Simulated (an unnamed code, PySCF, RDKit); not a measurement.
Complex: NH3 (SMILES N) (first 4 atoms) with NH3 (SMILES N); geometry from B3LYP-D3(BJ)/def2-TZVP, rigid monomers moved along the line of their centres of mass till H2···N5 is 2.57 Å.
(charge 0, multiplicity 1):
```xyz
8

N     -0.20289    -0.03620     0.25073
H      0.01979     0.13166     1.23083
H      0.61316    -0.45502    -0.18130
H     -0.33971     0.86602    -0.19109
N     -0.07560     0.08071     3.80150
H     -0.89815    -0.50950     3.74458
H      0.62404    -0.42082     4.33647
H     -0.32871     0.90782     4.32977
```

Interaction energies are E(AB) − E(A) − E(B) at the monomers' geometry in the complex; basis-set methods are counterpoise corrected. Rows marked so take none.

Rows in 6-31G* carry no dispersion term and start afresh at each structure (6-31G* with six Cartesian d functions).

Codes used: unnamed code (Gaussian basis) for Hartree–Fock, density functionals and correlated methods; PySCF for 6-31G* rows; RDKit for the force fields. Values without a source in brackets are computed.

### Question
One of these levels gives -112.4 meV for the interaction energy. Name it.
A) MMFF94
B) B3LYP/6-31G* (no counterpoise)
C) r2SCAN/def2-TZVPPD

### Answer
C, r2SCAN/def2-TZVPPD. The others give -97.4 (MMFF94), -164.5 (B3LYP/6-31G* (no counterpoise))

The unnamed code is a quantum-chemistry and plane-wave program.
